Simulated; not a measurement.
**The cluster CuTe₂ (doublet): one molecule under many settings**

Computed with an electronic-structure code, Gaussian basis. Level: the settings change from run to run.

## Step 1: The molecule

An earlier PBE-D4/def2-TZVP relaxation fixed the geometry. Te takes a core potential in def2 sets; no spin-orbit term is included.

3 atoms, charge 0, spin multiplicity 2.

Atoms are counted from 1 here; the program's logs count them from 0.

Bond lengths: Cu1–Te2 2.462 Å, Cu1–Te3 2.462 Å, Te2–Te3 2.816 Å. Angles: Te2–Cu1–Te3 69.8°, Cu1–Te2–Te3 55.1°, Cu1–Te3–Te2 55.1°.

## Step 2: B2PLYP/STO-3G

Input file in.yaml:

```yaml
crystal:
  periodic: [false, false, false]
  atoms:
    - {symbol: Cu, position_ang: [-0.877428, -0.597806, -0.828344]}
    - {symbol: Te, position_ang: [-0.377926, -0.026621, 1.514141]}
    - {symbol: Te, position_ang: [1.255364, 0.624427, -0.685797]}
basis:
  gaussian: {orbitals: STO-3G}
magnetization: {spin_polarized: true, initial_magnetization: 1}
hamiltonian: {xc: {name: B2PLYP}}
scf: {omitted_lower_state_checks: [starts]}
```

Launch:

```
$ dft run in.yaml --threads 2 --pin off --events-out ev --progress --plain --max-ram 4352MiB
```

Q: Estimate wall time and peak memory on 2 threads of Arm Neoverse V2, shared host.

About 37 s, with a peak of 0.41 GiB.
